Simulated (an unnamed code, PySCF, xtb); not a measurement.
Acid–base and redox partners of CCO. Isolated molecules, 0 K electronic values unless said otherwise. One relaxed conformer stands for each flexible species; it need not be the lowest. Strings in code marks are SMILES.

Quantity: electronic energy of isomers of C2H5O (charge -1) relative to `CC[O-]`, in kcal/mol. Levels without diffuse functions put anions too high.

Level 1: frozen-core CCSD(T)/aug-cc-pVTZ // B3LYP-D3(BJ)/def2-TZVPD (unnamed code)
Level 2: PBE-D3(BJ)/def2-TZVPD // B3LYP-D3(BJ)/def2-TZVPD (PySCF)
Level 3: HF/aug-cc-pVTZ // B3LYP-D3(BJ)/def2-TZVPD (unnamed code)
Level 4: GFN2-xTB (xtb)

```tsv
species	level 1	level 2	level 3	level 4
`[CH2-]CO` (not the most acidic site)	20.9	23.7	25.0	42.8
`C[CH-]O` (C–C–O–H torsion 120°) (not the most acidic site)	34.6	38.4	35.9	42.9
```
